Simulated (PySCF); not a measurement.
# BH6NO: core binding energies at several levels of theory

Aim: compute the core binding energies of BH6NO (`[NH3+][BH2-]O`) at several levels, and see how far they spread and what each costs.

Programs: PySCF 2.14.0, with density-fitted response routines of our own. Each step states its level of theory. These are calculated values for one molecule in the gas phase, unless marked as measured. Atoms count from 0, in the outputs and in this text.

### 1 The molecule as given

9 atoms, charge 0, multiplicity 1; geometry from: GFN2-xTB. The atoms were then displaced at random by about 0.01 Å, so the start is not that level's minimum.

Bonds of the start (Å): N0–B1 1.76, B1–O2 1.41, N0–H3 1.03, N0–H4 1.04, N0–H5 0.99, B1–H6 1.20, B1–H7 1.18, O2–H8 0.98.

### 2 Geometry optimisation at PBE0-D3(BJ)/def2-SVP

The job: settings as JSON, then the geometry in Å.

```
{"job": {"xc": "PBE0", "basis": "def2-SVP", "d3": "d3bj", "grid": 1, "shake": 0.01, "kind": "geom"}, "charge": 0, "multiplicity": 1}
N     -1.002800    -0.121480     0.231360
B      0.725960    -0.322300    -0.047570
O      1.040680     0.704270    -0.961830
H     -1.166980     0.768190     0.725140
H     -1.415540    -0.050790    -0.716470
H     -1.402810    -0.883660     0.728710
H      1.179110    -0.243140     1.063970
H      0.763860    -1.385070    -0.556210
H      1.336330     1.516830    -0.500830
```

Command:

```
OMP_NUM_THREADS=1 python probes_run.py task.json out
```

This one command runs all jobs of the session in turn.

The log of the run:

```text
step   0  E = -158.17544071  max force = 0.025514
step   1  E = -158.17903311  max force = 0.009581
step   2  E = -158.17940333  max force = 0.003766
step   3  E = -158.17947603  max force = 0.001512
step   4  E = -158.17949150  max force = 0.000458
step   5  E = -158.17949846  max force = 0.000608
step   6  E = -158.17950978  max force = 0.001083
step   7  E = -158.17951551  max force = 0.001138
step   8  E = -158.17952244  max force = 0.000730
step   9  E = -158.17953058  max force = 0.000311
optimisation converged
```

Run time: 13 s. Hardware: 1 thread of Arm Neoverse V1, shared host; peak memory 0.31 GiB.

Along the way:

| step | energy from step 0 (eV) | largest force component (eV/Å) |
| --- | --- | --- |
| 0 | 0.0000 | 1.3120 |
| 1 | -0.0978 | 0.4927 |
| 2 | -0.1078 | 0.1937 |
| 3 | -0.1098 | 0.0778 |
| 4 | -0.1102 | 0.0236 |
| 5 | -0.1104 | 0.0313 |
| 6 | -0.1107 | 0.0557 |
| 7 | -0.1109 | 0.0585 |
| 8 | -0.1111 | 0.0375 |
| 9 | -0.1113 | 0.0160 |

Close pairs (by a distance rule), those that changed most:

| bond | before (Å) | after (Å) | change (Å) |
| --- | --- | --- | --- |
| N0–B1 | 1.763 | 1.687 | -0.075 |
| B1–H7 | 1.179 | 1.231 | +0.052 |
| B1–H6 | 1.203 | 1.235 | +0.032 |
| N0–H5 | 0.994 | 1.020 | +0.026 |
| O2–H8 | 0.980 | 0.958 | -0.022 |
| B1–O2 | 1.410 | 1.426 | +0.016 |
| N0–H4 | 1.036 | 1.021 | -0.015 |
| N0–H3 | 1.031 | 1.021 | -0.010 |

The end geometry stands in the next job.

| at the end point | value |
| --- | --- |
| point group (found at 0.08 Å tolerance) | C1 |
| rotational constants (GHz, main isotopes) | 30.795, 8.243, 7.293 |
| dipole moment (D) | 5.19 |

### 3 Core holes by ΔSCF: SCAN, X2C

The job: settings as JSON, then the geometry in Å.

```
{"job": {"kind": "xps"}, "charge": 0, "multiplicity": 1}
N     -0.969508     0.031546     0.283615
B      0.619690    -0.375368    -0.111248
O      1.060261     0.626405    -1.025290
H     -1.030197     0.923766     0.776108
H     -1.504869     0.117692    -0.581524
H     -1.402447    -0.689708     0.861104
H      1.178745    -0.413227     0.988911
H      0.454796    -1.479677    -0.629122
H      1.652421     1.245369    -0.595656
```

With the program's defaults for keys left out, this is: delta-SCF UKS SCAN, pcX-2 on the ionised atom, pcseg-1 elsewhere, spin-free X2C.

The log of the run:

```text
ground state, core basis on atom 0 (N), 103 functions
  cycle   1  E = -158.37959042  |g| = 7.24e-01
  cycle   2  E = -158.07299561  |g| = 1.41e+00
  cycle   3  E = -158.48836890  |g| = 1.45e-01
  cycle   4  E = -158.49209075  |g| = 7.45e-02
  cycle   5  E = -158.49320514  |g| = 1.74e-02
  cycle   6  E = -158.49327198  |g| = 4.73e-03
  cycle   7  E = -158.49327794  |g| = 6.87e-04
  cycle   8  E = -158.49327765  |g| = 1.49e-04
  E(ground) = -158.49753932 Eh
hole in N 1s of atom 0
  cycle   1  E = -142.83693196  |g| = 1.85e+00
  cycle   2  E = -141.93156449  |g| = 2.16e+00
  cycle   3  E = -143.36085444  |g| = 6.20e-01
  cycle   4  E = -143.44210498  |g| = 4.22e-01
  cycle   5  E = -143.50627575  |g| = 7.21e-02
  cycle   6  E = -143.50821462  |g| = 1.13e-02
  cycle   7  E = -143.50828551  |g| = 4.97e-03
  cycle   8  E = -143.50830175  |g| = 1.31e-03
  cycle   9  E = -143.50830358  |g| = 3.90e-04
  E(ion) = -143.51270865 Eh   <S^2> = 0.7647   hole on atom = 1.000   binding energy = 407.758 eV
ground state, core basis on atom 1 (B), 103 functions
  cycle   1  E = -158.47560671  |g| = 4.96e-02
  cycle   2  E = -158.47558864  |g| = 2.57e-02
  cycle   3  E = -158.47570304  |g| = 1.47e-02
  cycle   4  E = -158.47574754  |g| = 4.81e-03
  cycle   5  E = -158.47575288  |g| = 2.76e-04
  E(ground) = -158.48354777 Eh
hole in B 1s of atom 1
  cycle   1  E = -150.90711725  |g| = 1.17e+00
  cycle   2  E = -150.46696155  |g| = 1.41e+00
  cycle   3  E = -151.25693403  |g| = 3.33e-01
  cycle   4  E = -151.28560569  |g| = 2.18e-01
  cycle   5  E = -151.30303790  |g| = 3.73e-02
  cycle   6  E = -151.30345023  |g| = 1.86e-02
  cycle   7  E = -151.30358745  |g| = 6.32e-03
  cycle   8  E = -151.30360988  |g| = 1.36e-03
  cycle   9  E = -151.30361302  |g| = 6.94e-04
  cycle  10  E = -151.30361327  |g| = 1.75e-04
  E(ion) = -151.31224759 Eh   <S^2> = 0.7692   hole on atom = 1.000   binding energy = 195.141 eV
ground state, core basis on atom 2 (O), 103 functions
  cycle   1  E = -158.51100357  |g| = 9.64e-02
  cycle   2  E = -158.51063787  |g| = 5.73e-02
  cycle   3  E = -158.51068071  |g| = 5.54e-02
  cycle   4  E = -158.51118686  |g| = 2.78e-03
  cycle   5  E = -158.51118899  |g| = 4.42e-04
  E(ground) = -158.51418768 Eh
hole in O 1s of atom 2
  cycle   1  E = -137.95943850  |g| = 2.22e+00
  cycle   2  E = -137.69203573  |g| = 2.09e+00
  cycle   3  E = -138.73322867  |g| = 3.30e-01
  cycle   4  E = -138.75757710  |g| = 7.35e-02
  cycle   5  E = -138.75903432  |g| = 4.41e-02
  cycle   6  E = -138.75986727  |g| = 5.83e-03
  cycle   7  E = -138.75988177  |g| = 1.32e-03
  cycle   8  E = -138.75988196  |g| = 4.95e-04
  E(ion) = -138.76461641 Eh   <S^2> = 0.7612   hole on atom = 1.000   binding energy = 537.413 eV
```

It took 9.4 s on 1 thread of Arm Neoverse V1, shared host; peak memory 0.35 GiB.

The holes in one table. −ε is the ground-state orbital energy:

| hole | stands for | environment | ΔSCF (eV) | −ε (eV) | ⟨S²⟩ |
| --- | --- | --- | --- | --- | --- |
| N1s on N0 | N0 | donor nitrogen of a Lewis adduct | 407.76 | 387.9 | 0.765 |
| B1s on B1 | B1 | boron bonded to N, O, 2 H | 195.14 | 179.0 | 0.769 |
| O1s on O2 | O2 | oxygen bonded to B, H | 537.41 | 515.2 | 0.761 |

### 4 X-ray photoelectron lines: B3LYP, X2C

The job, as its differences from that of step 3:

```diff
@@ -1,2 +1,2 @@
-{"job": {"kind": "xps"}, "charge": 0, "multiplicity": 1}
+{"job": {"kind": "xps", "xc": "B3LYP"}, "charge": 0, "multiplicity": 1}
 N     -0.969508     0.031546     0.283615
```

With the program's defaults for keys left out, this is: delta-SCF UKS B3LYP, pcX-2 on the ionised atom, pcseg-1 elsewhere, spin-free X2C.

The log of the run:

```text
ground state, core basis on atom 0 (N), 103 functions
  cycle   1  E = -158.46265402  |g| = 7.26e-01
  cycle   2  E = -158.24990765  |g| = 1.26e+00
  cycle   3  E = -158.57299035  |g| = 1.06e-01
  cycle   4  E = -158.57488631  |g| = 5.42e-02
  cycle   5  E = -158.57549713  |g| = 1.31e-02
  cycle   6  E = -158.57553156  |g| = 2.93e-03
  cycle   7  E = -158.57553430  |g| = 2.82e-04
  E(ground) = -158.57554231 Eh
hole in N 1s of atom 0
  cycle   1  E = -142.92753326  |g| = 1.86e+00
  cycle   2  E = -142.51996544  |g| = 1.93e+00
  cycle   3  E = -143.55491254  |g| = 3.34e-01
  cycle   4  E = -143.57320794  |g| = 2.27e-01
  cycle   5  E = -143.59211575  |g| = 2.76e-02
  cycle   6  E = -143.59240157  |g| = 3.49e-03
  cycle   7  E = -143.59240924  |g| = 1.41e-03
  cycle   8  E = -143.59241045  |g| = 4.80e-04
  E(ion) = -143.59232047 Eh   <S^2> = 0.7586   hole on atom = 1.000   binding energy = 407.714 eV
ground state, core basis on atom 1 (B), 103 functions
  cycle   1  E = -158.56204884  |g| = 3.58e-02
  cycle   2  E = -158.56204339  |g| = 1.99e-02
  cycle   3  E = -158.56210134  |g| = 1.15e-02
  cycle   4  E = -158.56212750  |g| = 2.14e-03
  cycle   5  E = -158.56212983  |g| = 2.77e-04
  E(ground) = -158.56200384 Eh
hole in B 1s of atom 1
  cycle   1  E = -150.97425201  |g| = 1.17e+00
  cycle   2  E = -150.69954169  |g| = 1.28e+00
  cycle   3  E = -151.34445413  |g| = 2.86e-01
  cycle   4  E = -151.36789569  |g| = 1.70e-01
  cycle   5  E = -151.37840217  |g| = 2.20e-02
  cycle   6  E = -151.37855375  |g| = 1.24e-02
  cycle   7  E = -151.37861787  |g| = 1.67e-03
  cycle   8  E = -151.37862057  |g| = 5.49e-04
  cycle   9  E = -151.37862143  |g| = 1.62e-04
  E(ion) = -151.37851432 Eh   <S^2> = 0.7590   hole on atom = 1.000   binding energy = 195.473 eV
ground state, core basis on atom 2 (O), 103 functions
  cycle   1  E = -158.59400221  |g| = 6.55e-02
  cycle   2  E = -158.59396570  |g| = 2.35e-02
  cycle   3  E = -158.59393132  |g| = 2.81e-02
  cycle   4  E = -158.59406245  |g| = 2.13e-03
  cycle   5  E = -158.59406297  |g| = 2.65e-04
  E(ground) = -158.59378647 Eh
hole in O 1s of atom 2
  cycle   1  E = -138.05624689  |g| = 2.23e+00
  cycle   2  E = -137.85648852  |g| = 2.06e+00
  cycle   3  E = -138.83239918  |g| = 2.72e-01
  cycle   4  E = -138.84993650  |g| = 5.62e-02
  cycle   5  E = -138.85094097  |g| = 2.43e-02
  cycle   6  E = -138.85118018  |g| = 3.04e-03
  cycle   7  E = -138.85118449  |g| = 8.94e-04
  cycle   8  E = -138.85118515  |g| = 3.56e-04
  E(ion) = -138.85100268 Eh   <S^2> = 0.7566   hole on atom = 1.000   binding energy = 537.229 eV
```

It took 7.9 s on 1 thread of Arm Neoverse V1, shared host; peak memory 0.39 GiB.

Binding energies by hole, beside the orbital energy of the ground state; the difference holds orbital relaxation and, for a density functional, its self-interaction error:

| hole | stands for | environment | ΔSCF (eV) | −ε (eV) | ⟨S²⟩ |
| --- | --- | --- | --- | --- | --- |
| N1s on N0 | N0 | donor nitrogen of a Lewis adduct | 407.71 | 391.7 | 0.759 |
| B1s on B1 | B1 | boron bonded to N, O, 2 H | 195.47 | 182.8 | 0.759 |
| O1s on O2 | O2 | oxygen bonded to B, H | 537.23 | 519.5 | 0.757 |

### 5 Core-electron binding energies: PBE0, X2C

The job, as its differences from that of step 4:

```diff
@@ -1,2 +1,2 @@
-{"job": {"kind": "xps", "xc": "B3LYP"}, "charge": 0, "multiplicity": 1}
+{"job": {"kind": "xps", "xc": "PBE0"}, "charge": 0, "multiplicity": 1}
 N     -0.969508     0.031546     0.283615
```

Method: delta-SCF UKS PBE0, pcX-2 on the ionised atom, pcseg-1 elsewhere, spin-free X2C.

The log of the run:

```text
ground state, core basis on atom 0 (N), 103 functions
  cycle   1  E = -158.28063123  |g| = 6.72e-01
  cycle   2  E = -158.16849953  |g| = 1.03e+00
  cycle   3  E = -158.37706684  |g| = 8.32e-02
  cycle   4  E = -158.37839314  |g| = 3.36e-02
  cycle   5  E = -158.37864572  |g| = 8.93e-03
  cycle   6  E = -158.37866111  |g| = 2.32e-03
  cycle   7  E = -158.37866298  |g| = 1.89e-04
  E(ground) = -158.37871826 Eh
hole in N 1s of atom 0
  cycle   1  E = -142.74739081  |g| = 1.86e+00
  cycle   2  E = -142.47687101  |g| = 1.80e+00
  cycle   3  E = -143.38403530  |g| = 2.97e-01
  cycle   4  E = -143.40294557  |g| = 1.68e-01
  cycle   5  E = -143.41332288  |g| = 2.32e-02
  cycle   6  E = -143.41352797  |g| = 3.37e-03
  cycle   7  E = -143.41353609  |g| = 1.43e-03
  cycle   8  E = -143.41353764  |g| = 4.79e-04
  E(ion) = -143.41352036 Eh   <S^2> = 0.7604   hole on atom = 1.000   binding energy = 407.224 eV
ground state, core basis on atom 1 (B), 103 functions
  cycle   1  E = -158.36438684  |g| = 4.85e-02
  cycle   2  E = -158.36437133  |g| = 2.32e-02
  cycle   3  E = -158.36443522  |g| = 1.55e-02
  cycle   4  E = -158.36448362  |g| = 1.84e-03
  cycle   5  E = -158.36448437  |g| = 2.82e-04
  E(ground) = -158.36440214 Eh
hole in B 1s of atom 1
  cycle   1  E = -150.80515295  |g| = 1.17e+00
  cycle   2  E = -150.63167173  |g| = 1.17e+00
  cycle   3  E = -151.17764801  |g| = 2.69e-01
  cycle   4  E = -151.20047394  |g| = 1.43e-01
  cycle   5  E = -151.20797428  |g| = 1.86e-02
  cycle   6  E = -151.20809173  |g| = 9.87e-03
  cycle   7  E = -151.20813408  |g| = 1.77e-03
  cycle   8  E = -151.20813749  |g| = 6.35e-04
  cycle   9  E = -151.20813798  |g| = 1.64e-04
  E(ion) = -151.20807534 Eh   <S^2> = 0.7634   hole on atom = 1.000   binding energy = 194.734 eV
ground state, core basis on atom 2 (O), 103 functions
  cycle   1  E = -158.39696825  |g| = 8.90e-02
  cycle   2  E = -158.39694587  |g| = 2.08e-02
  cycle   3  E = -158.39688878  |g| = 2.80e-02
  cycle   4  E = -158.39701826  |g| = 9.94e-04
  cycle   5  E = -158.39701814  |g| = 2.02e-04
  E(ground) = -158.39681884 Eh
hole in O 1s of atom 2
  cycle   1  E = -137.87623638  |g| = 2.23e+00
  cycle   2  E = -137.78291596  |g| = 1.95e+00
  cycle   3  E = -138.65793686  |g| = 2.51e-01
  cycle   4  E = -138.67315601  |g| = 4.89e-02
  cycle   5  E = -138.67393698  |g| = 1.98e-02
  cycle   6  E = -138.67409738  |g| = 2.74e-03
  cycle   7  E = -138.67410170  |g| = 8.64e-04
  cycle   8  E = -138.67410188  |g| = 3.57e-04
  E(ion) = -138.67395131 Eh   <S^2> = 0.7577   hole on atom = 1.000   binding energy = 536.687 eV
```

Wall time 7.5 s (1 thread of Arm Neoverse V1, shared host); peak memory 0.41 GiB.

The holes in one table. −ε is the ground-state orbital energy:

| hole | stands for | environment | ΔSCF (eV) | −ε (eV) | ⟨S²⟩ |
| --- | --- | --- | --- | --- | --- |
| N1s on N0 | N0 | donor nitrogen of a Lewis adduct | 407.22 | 393.5 | 0.760 |
| B1s on B1 | B1 | boron bonded to N, O, 2 H | 194.73 | 183.6 | 0.763 |
| O1s on O2 | O2 | oxygen bonded to B, H | 536.69 | 521.6 | 0.758 |

### 6 Core-electron binding energies: PBE, X2C

The job, as its differences from that of step 5:

```diff
@@ -1,2 +1,2 @@
-{"job": {"kind": "xps", "xc": "PBE0"}, "charge": 0, "multiplicity": 1}
+{"job": {"kind": "xps", "xc": "PBE"}, "charge": 0, "multiplicity": 1}
 N     -0.969508     0.031546     0.283615
```

Method: delta-SCF UKS PBE, pcX-2 on the ionised atom, pcseg-1 elsewhere, spin-free X2C.

The log of the run:

```text
ground state, core basis on atom 0 (N), 103 functions
  cycle   1  E = -158.22671761  |g| = 7.89e-01
  cycle   2  E = -157.09373117  |g| = 2.22e+00
  cycle   3  E = -158.34897214  |g| = 2.54e-01
  cycle   4  E = -158.35779596  |g| = 1.87e-01
  cycle   5  E = -158.36459239  |g| = 3.23e-02
  cycle   6  E = -158.36482915  |g| = 9.61e-03
  cycle   7  E = -158.36485409  |g| = 1.89e-03
  cycle   8  E = -158.36485511  |g| = 3.10e-04
  E(ground) = -158.36491487 Eh
hole in N 1s of atom 0
  cycle   1  E = -142.74703978  |g| = 1.87e+00
  cycle   2  E = -139.34491014  |g| = 3.01e+00
  cycle   3  E = -142.94823412  |g| = 1.05e+00
  cycle   4  E = -143.32732029  |g| = 4.88e-01
  cycle   5  E = -143.40773836  |g| = 1.17e-01
  cycle   6  E = -143.41351442  |g| = 3.39e-02
  cycle   7  E = -143.41412019  |g| = 7.27e-03
  cycle   8  E = -143.41414468  |g| = 1.30e-03
  cycle   9  E = -143.41414573  |g| = 2.95e-04
  E(ion) = -143.41409374 Eh   <S^2> = 0.7585   hole on atom = 1.000   binding energy = 406.833 eV
ground state, core basis on atom 1 (B), 103 functions
  cycle   1  E = -158.35073277  |g| = 5.83e-02
  cycle   2  E = -158.35064065  |g| = 2.90e-02
  cycle   3  E = -158.35065727  |g| = 2.80e-02
  cycle   4  E = -158.35081968  |g| = 4.47e-03
  cycle   5  E = -158.35082405  |g| = 8.33e-04
  cycle   6  E = -158.35082559  |g| = 2.70e-04
  E(ground) = -158.35071491 Eh
hole in B 1s of atom 1
  cycle   1  E = -150.80207205  |g| = 1.18e+00
  cycle   2  E = -150.12993812  |g| = 1.61e+00
  cycle   3  E = -151.14923986  |g| = 3.80e-01
  cycle   4  E = -151.17793375  |g| = 2.88e-01
  cycle   5  E = -151.20822697  |g| = 5.01e-02
  cycle   6  E = -151.20903300  |g| = 2.79e-02
  cycle   7  E = -151.20935759  |g| = 2.42e-03
  cycle   8  E = -151.20935954  |g| = 5.83e-04
  cycle   9  E = -151.20936030  |g| = 1.09e-04
  E(ion) = -151.20927457 Eh   <S^2> = 0.7617   hole on atom = 1.000   binding energy = 194.328 eV
ground state, core basis on atom 2 (O), 103 functions
  cycle   1  E = -158.38318257  |g| = 1.12e-01
  cycle   2  E = -158.38301960  |g| = 3.65e-02
  cycle   3  E = -158.38260313  |g| = 6.15e-02
  cycle   4  E = -158.38325982  |g| = 4.03e-03
  cycle   5  E = -158.38326386  |g| = 5.84e-04
  cycle   6  E = -158.38326233  |g| = 2.21e-04
  E(ground) = -158.38297897 Eh
hole in O 1s of atom 2
  cycle   1  E = -137.86887239  |g| = 2.24e+00
  cycle   2  E = -137.33514503  |g| = 2.33e+00
  cycle   3  E = -138.63164582  |g| = 3.68e-01
  cycle   4  E = -138.66365014  |g| = 1.16e-01
  cycle   5  E = -138.66793445  |g| = 5.29e-02
  cycle   6  E = -138.66907308  |g| = 5.87e-03
  cycle   7  E = -138.66908504  |g| = 9.41e-04
  cycle   8  E = -138.66908594  |g| = 2.36e-04
  E(ion) = -138.66888945 Eh   <S^2> = 0.7562   hole on atom = 1.000   binding energy = 536.448 eV
```

It took 5.6 s on 1 thread of Arm Neoverse V1, shared host; peak memory 0.41 GiB.

The holes in one table. −ε is the ground-state orbital energy:

| hole | stands for | environment | ΔSCF (eV) | −ε (eV) | ⟨S²⟩ |
| --- | --- | --- | --- | --- | --- |
| N1s on N0 | N0 | donor nitrogen of a Lewis adduct | 406.83 | 382.6 | 0.759 |
| B1s on B1 | B1 | boron bonded to N, O, 2 H | 194.33 | 176.0 | 0.762 |
| O1s on O2 | O2 | oxygen bonded to B, H | 536.45 | 509.2 | 0.756 |

### 7 Core holes by ΔSCF: HF, X2C

The job, as its differences from that of step 6:

```diff
@@ -1,2 +1,2 @@
-{"job": {"kind": "xps", "xc": "PBE"}, "charge": 0, "multiplicity": 1}
+{"job": {"kind": "xps", "xc": "HF"}, "charge": 0, "multiplicity": 1}
 N     -0.969508     0.031546     0.283615
```

Method: delta-SCF UKS HF, pcX-2 on the ionised atom, pcseg-1 elsewhere, spin-free X2C.

The log of the run:

```text
ground state, core basis on atom 0 (N), 103 functions
  cycle   1  E = -157.52926999  |g| = 5.50e-01
  cycle   2  E = -157.58672989  |g| = 3.08e-01
  cycle   3  E = -157.60414429  |g| = 5.29e-02
  cycle   4  E = -157.60500437  |g| = 9.30e-03
  cycle   5  E = -157.60503670  |g| = 2.54e-03
  cycle   6  E = -157.60503947  |g| = 8.69e-04
  cycle   7  E = -157.60503976  |g| = 2.39e-04
  E(ground) = -157.60503976 Eh
hole in N 1s of atom 0
  cycle   1  E = -141.96294572  |g| = 1.83e+00
  cycle   2  E = -142.39036602  |g| = 9.53e-01
  cycle   3  E = -142.62388876  |g| = 1.05e-01
  cycle   4  E = -142.62757328  |g| = 2.38e-02
  cycle   5  E = -142.62802022  |g| = 1.53e-02
  cycle   6  E = -142.62830878  |g| = 6.74e-03
  cycle   7  E = -142.62839080  |g| = 1.69e-03
  cycle   8  E = -142.62839548  |g| = 3.82e-04
  E(ion) = -142.62839548 Eh   <S^2> = 0.7762   hole on atom = 1.000   binding energy = 407.535 eV
ground state, core basis on atom 1 (B), 103 functions
  cycle   1  E = -157.59072482  |g| = 2.95e-02
  cycle   2  E = -157.59085287  |g| = 7.79e-03
  cycle   3  E = -157.59086488  |g| = 2.95e-03
  cycle   4  E = -157.59086695  |g| = 3.85e-04
  E(ground) = -157.59086695 Eh
hole in B 1s of atom 1
  cycle   1  E = -150.02025233  |g| = 1.15e+00
  cycle   2  E = -150.33151086  |g| = 4.50e-01
  cycle   3  E = -150.41026682  |g| = 9.58e-02
  cycle   4  E = -150.41421221  |g| = 2.80e-02
  cycle   5  E = -150.41471347  |g| = 1.35e-02
  cycle   6  E = -150.41504608  |g| = 8.13e-03
  cycle   7  E = -150.41524527  |g| = 3.25e-03
  cycle   8  E = -150.41526984  |g| = 1.25e-03
  cycle   9  E = -150.41527306  |g| = 4.90e-04
  E(ion) = -150.41527306 Eh   <S^2> = 0.7833   hole on atom = 1.000   binding energy = 195.258 eV
ground state, core basis on atom 2 (O), 103 functions
  cycle   1  E = -157.62428546  |g| = 3.25e-02
  cycle   2  E = -157.62435964  |g| = 5.04e-03
  cycle   3  E = -157.62436366  |g| = 2.88e-03
  cycle   4  E = -157.62436504  |g| = 4.06e-04
  E(ground) = -157.62436504 Eh
hole in O 1s of atom 2
  cycle   1  E = -137.10700035  |g| = 2.20e+00
  cycle   2  E = -137.63963059  |g| = 1.12e+00
  cycle   3  E = -137.89686039  |g| = 9.74e-02
  cycle   4  E = -137.89946212  |g| = 1.98e-02
  cycle   5  E = -137.89979693  |g| = 1.03e-02
  cycle   6  E = -137.89990859  |g| = 4.09e-03
  cycle   7  E = -137.89992710  |g| = 1.29e-03
  cycle   8  E = -137.89992915  |g| = 4.35e-04
  E(ion) = -137.89992915 Eh   <S^2> = 0.7678   hole on atom = 1.000   binding energy = 536.729 eV
```

Wall time 3.2 s (1 thread of Arm Neoverse V1, shared host); peak memory 0.41 GiB.

Binding energies by hole, beside the orbital energy of the ground state; the difference holds orbital relaxation and, for a density functional, its self-interaction error:

| hole | stands for | environment | ΔSCF (eV) | −ε (eV) | ⟨S²⟩ |
| --- | --- | --- | --- | --- | --- |
| N1s on N0 | N0 | donor nitrogen of a Lewis adduct | 407.54 | 425.7 | 0.776 |
| B1s on B1 | B1 | boron bonded to N, O, 2 H | 195.26 | 206.0 | 0.783 |
| O1s on O2 | O2 | oxygen bonded to B, H | 536.73 | 558.3 | 0.768 |

(Continued in part 2 of 2.)
